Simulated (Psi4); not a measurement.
# UHSE06/aug-cc-pVDZ run of C2F3 (SMILES F[C]=C(F)F)

Aim: the vertical ionisation energy of C2F3 at UHSE06/aug-cc-pVDZ, from 2 runs. 

Program for the calculation: Psi4 1.11.

### 1 Starting point

The species is C2F3 (5 atoms), meant as a doublet with charge 0. SMILES: `F[C]=C(F)F`. The shape is that of a PBE0-D4/def2-TZVP optimisation.

Bond lengths: F1–C2 1.297 Å, C2–C3 1.311 Å, C3–F4 1.317 Å, C3–F5 1.311 Å. Angles: F1–C2–C3 129.8°, C2–C3–F4 124.9°, C2–C3–F5 123.2°, F4–C3–F5 111.9°.

### 2 The energy at UHSE06/aug-cc-pVDZ

Input file input.in:

```
memory 2200 mb

molecule m {
  0 2
  F      0.577720    -1.033470     1.511080
  C      0.506940     0.038840     0.785720
  C     -0.126500     0.247860    -0.343200
  F     -0.848620    -0.650470    -0.980670
  F     -0.109540     1.397240    -0.972920
  units angstrom
  symmetry c1
}

set basis aug-cc-pVDZ
set reference uks
set puream true
set e_convergence 1e-09
set d_convergence 1e-08
set scf_type pk
set dft_radial_points 99
set dft_spherical_points 590
set maxiter 100

energy('hse06')
```

On the command line:

```
$ psi4 input.in input.out -n 1
```

input.out:

```text
[...]
  Running in c1 symmetry.
[...]
  Nuclear repulsion =  163.403943792540275
[...]
  Multiplicity = 2
[...]
  Nalpha       = 20
  Nbeta        = 19
[...]
    Number of basis functions: 115
[...]
   @UKS iter   1:  -375.22897200200572   -1.66842e-01   3.44933e-03 DIIS/ADIIS
[...]
   @UKS iter  16:  -375.30783845759959   -6.08225e-12   2.22393e-09 DIIS
[...]
   @S^2 Observed:                7.649010211E-01
[...]
    Orbital Energies [Eh]
    ---------------------
    Alpha Occupied:
       1A    -24.861941     2A    -24.843143     3A    -24.841087
       4A    -10.411305     5A    -10.356067     6A     -1.338500
       7A     -1.324058     8A     -1.278241     9A     -0.826432
      10A     -0.677034    11A     -0.626312    12A     -0.612900
      13A     -0.558339    14A     -0.532003    15A     -0.520371
      16A     -0.484714    17A     -0.472717    18A     -0.455144
      19A     -0.316622    20A     -0.278753
    Alpha Virtual:
      21A     -0.004865    22A      0.002751    23A      0.016350
      24A      0.035180    25A      0.047519    26A      0.075856
[...]
  @UKS Final Energy:  -375.30783845759959
   => Energetics <=
    Nuclear Repulsion Energy =            163.4039437925402751
    One-Electron Energy =                -843.4192970665097846
    Two-Electron Energy =                 337.0181205696421216
    DFT Exchange-Correlation Energy =     -32.3106057532722204
    Empirical Dispersion Energy =           0.0000000000000000
    VV10 Nonlocal Energy =                  0.0000000000000000
    Total Energy =                       -375.3078384575995869
[...]
 Multipole Moments:
 ------------------------------------------------------------------------------------
     Multipole            Electronic (a.u.)      Nuclear  (a.u.)        Total (a.u.)
 ------------------------------------------------------------------------------------
 L = 1.  Multiply by 2.5417464519 to convert [e a0] to [Debye]
 Dipole X            :         -0.1872939            0.2658599            0.0785661
 Dipole Y            :         -0.2023242            0.2003523           -0.0019719
 Dipole Z            :         -0.1829293            0.3092400            0.1263107
 Magnitude           :                                                    0.1487646
[...]
```

It took 47 s on 1 thread of Intel Xeon 6975P-C (Granite Rapids), shared host; peak memory 0.94 GiB.

### 3 The singlet cation: energy and forces at HSE06/aug-cc-pVDZ

Input file input.in:

```
memory 2.2 GB

molecule m {
  1 1
  F      0.577720    -1.033470     1.511080
  C      0.506940     0.038840     0.785720
  C     -0.126500     0.247860    -0.343200
  F     -0.848620    -0.650470    -0.980670
  F     -0.109540     1.397240    -0.972920
  symmetry c1
}

set globals {
  basis aug-cc-pVDZ
  puream true
  e_convergence 1e-09
  d_convergence 1e-08
  scf_type pk
  dft_radial_points 99
  dft_spherical_points 590
}

e, wfn = gradient('hse06', return_wfn=True)
oeprop(wfn, 'WIBERG_LOWDIN_INDICES', 'LOWDIN_CHARGES', 'QUADRUPOLE')
```

On the command line:

```
$ psi4 -n 1 input.in input.out
```

input.out:

```text
[...]
  Running in c1 symmetry.
[...]
  Nuclear repulsion =  163.403943792540275
[...]
  Multiplicity = 1
[...]
  Nalpha       = 19
  Nbeta        = 19
[...]
    Number of basis functions: 115
[...]
   @RKS iter   1:  -374.82954620456155    2.32584e-01   2.64411e-03 ADIIS/DIIS
[...]
   @RKS iter  17:  -374.87280911848603   -6.41194e-11   7.18128e-09 DIIS
[...]
    Orbital Energies [Eh]
    ---------------------
    Doubly Occupied:
       1A    -25.211110     2A    -25.124415     3A    -25.098796
       4A    -10.744046     5A    -10.738524     6A     -1.648598
       7A     -1.600736     8A     -1.538376     9A     -1.138772
      10A     -0.966463    11A     -0.913133    12A     -0.877409
      13A     -0.851320    14A     -0.827611    15A     -0.804458
      16A     -0.743091    17A     -0.725086    18A     -0.706707
      19A     -0.581572
[...]
  @RKS Final Energy:  -374.87280911848603
   => Energetics <=
    Nuclear Repulsion Energy =            163.4039437925402751
    One-Electron Energy =                -831.8986948298793322
    Two-Electron Energy =                 325.5687470424967387
    DFT Exchange-Correlation Energy =     -31.9468051236437312
    Empirical Dispersion Energy =           0.0000000000000000
    VV10 Nonlocal Energy =                  0.0000000000000000
    Total Energy =                       -374.8728091184860318
[...]
  -Total Gradient:
     Atom            X                  Y                   Z
    ------   -----------------  -----------------  -----------------
       1       -0.019475430306    -0.072895846286     0.010296601868
       2        0.026710141472     0.127794910432    -0.029831897877
       3        0.021660761674    -0.065233541563     0.071314208638
       4       -0.024868538499    -0.009819548042    -0.033790312972
       5       -0.004042449631     0.020122608109    -0.017993920132
[...]
 Multipole Moments:
 ------------------------------------------------------------------------------------
     Multipole            Electronic (a.u.)      Nuclear  (a.u.)        Total (a.u.)
 ------------------------------------------------------------------------------------
 L = 1.  Multiply by 2.5417464519 to convert [e a0] to [Debye]
 Dipole X            :          0.4067293            0.2658599            0.6725893
 Dipole Y            :         -0.1242402            0.2003523            0.0761122
 Dipole Z            :          0.7220336            0.3092400            1.0312737
 Magnitude           :                                                    1.2335699
 L = 2.  Multiply by 1.3450342976 to convert [e a0^2] to [Debye ang]
 Quadrupole XX       :        -55.5414061           39.9898107          -15.5515954
 Quadrupole XY       :          7.0033671           -6.7055650            0.2978022
[...]
```

It took 59 s on 1 thread of Intel Xeon 6975P-C (Granite Rapids), shared host; peak memory 0.94 GiB.

### 4 What came out

At UHSE06/aug-cc-pVDZ:

| quantity | value |
| --- | --- |
| doublet C2F3: total energy | -375.30784 Eh |
| doublet C2F3: dipole moment | 0.38 D |
| doublet C2F3: HOMO energy (highest over α and β) | -7.25 eV |
| doublet C2F3: LUMO energy (lowest over α and β) | -3.86 eV |
| doublet C2F3: ⟨S²⟩ | 0.765 |
| singlet cation: total energy | -374.87281 Eh |
| singlet cation: HOMO energy | -15.83 eV |
| singlet cation: LUMO energy | -14.80 eV |
| singlet cation: HOMO–LUMO gap | 1.03 eV |
| singlet cation: largest force on an atom | 6.887 eV/Å |
| vertical ionisation energy (to the singlet cation) | 11.838 eV |

The vertical ionisation energy comes to 11.84 eV (1142 kJ/mol). Only the singlet of the ionised species was computed; a triplet could lie lower.
